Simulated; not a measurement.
# HS: test of scalar relativity, by script

Wanted for HS: a test of scalar relativity.

Program: an electronic-structure code, driven from Python. The levels of theory stand in the script. These are calculated values, not measurements.

## (1) The structure

Bond lengths: S1–H2 1.330 Å.

The script holds or builds the structure itself.

## (2) Script

Input file x2c.py:

```python
# -*- coding: utf-8 -*-
'''Scalar relativity in HS.'''

import dft
import numpy as np

system = (
    dft.Crystal.molecule()
    .atom('S', [0.56801, -0.18567, 0.29209])
    .atom('H', [-0.56801, 0.18567, -0.29209])
)

setup = system.calculation()
setup = setup.functional('pbe0').spin('collinear', total=1)
setup = setup.forces()
# a set contracted for a scalar-relativistic Hamiltonian goes with the relativistic run
sets = {'none': 'cc-pVTZ', 'scalar': 'cc-pVTZ-DK'}
found = {kind: setup.basis(gaussian=basis).pseudopotentials(relativity=kind).run(threads=1, pin='off').report for kind, basis in sets.items()}
for kind, each in found.items():
    dipole = 4.803205 * np.linalg.norm(each['charge_distribution']['dipole_moment_e_ang'])
    print(f'{kind:7s} E = {each["free_energy_ev"]:.4f} eV  dipole {dipole:.3f} D  largest force component {np.abs(each["forces_ev_ang"]).max():.4f} eV/A')
print(f'relativity lowers the total energy by {found["none"]["free_energy_ev"] - found["scalar"]["free_energy_ev"]:.3f} eV')
```

## (3) The input behind the calls

The package turns the script's settings into the engine's input (first run):

```yaml
crystal:
  periodic: [false, false, false]
  atoms:
    - { symbol: S, position_ang: [0.56801, -0.18567, 0.29209] }
    - { symbol: H, position_ang: [-0.56801, 0.18567, -0.29209] }
basis:
  gaussian:
    orbitals: cc-pVTZ
hamiltonian:
  xc: pbe0
  pseudopotentials:
    relativity: none
magnetization:
  spin_polarized: true
  initial_magnetization: 1.0
output:
  forces: true
```

## (4) Launch

Started as:

```sh
python x2c.py
```

The log of the run:

```text
none    E = -10846.9533 eV  dipole 0.885 D  largest force component 0.4159 eV/A
scalar  E = -10876.5929 eV  dipole 0.871 D  largest force component 0.4158 eV/A
relativity lowers the total energy by 29.640 eV
```

It took 1.9 s on 1 thread of Arm Neoverse V1, shared host; peak memory 0.14 GiB.

## (5) Inputs of later runs

The engine's inputs for the other runs:

Run 2, against run 1:

```diff
@@ -8 +8 @@
-    orbitals: cc-pVTZ
+    orbitals: cc-pVTZ-DK
@@ -12 +12 @@
-    relativity: none
+    relativity: scalar
```

## (6) The runs side by side

One row for each of the 2 runs:

| run | basis | relativity | energy (eV) | <S²> | SCF cycles | CPU time (s) |
| --- | --- | --- | --- | --- | --- | --- |
| 1 | cc-pVTZ | none | -10846.9533 | 0.76 | 16 | 0.64 |
| 2 | cc-pVTZ-DK | scalar | -10876.5929 | 0.76 | 16 | 0.66 |

## (7) Results

```
                                 quantity      value
relativistic lowering of the total energy  29.640 eV
                            runs compared          2
```

The total moves by -29.6 eV, nearly all in the cores, and the dipole from 0.89 to 0.87 D. The geometry is a force-field or estimated start, not a minimum of this method. The basis set changes with the Hamiltonian (a set recontracted for scalar relativity), and most of the change in the total lies in the cores. 
